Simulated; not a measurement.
A calculation on chalcopyrite AgGaS₂ returned lattice constant a 5.774 Å, lattice parameter c 10.622 Å, cohesive energy 3.34 eV/atom.

**Question.** Which level of theory produced these numbers?
A. r²SCAN
B. PBEsol
C. HSE06
D. PBE

**Answer.** D, PBE

The others give: PBEsol 5.652 Å, 10.497 Å, 3.75 eV/atom; r²SCAN 5.757 Å, 10.389 Å, 3.54 eV/atom; HSE06 5.771 Å, 10.461 Å, 3.33 eV/atom.

Unless a cell is named, each level is at its own relaxed cell (HSE06 21.77, PBE 22.13, PBEsol 20.96, r²SCAN 21.52 Å³/atom).

The program's density-functional and Hartree–Fock values are scalar-relativistic unless marked +SOC, with PAW data made under PBE.
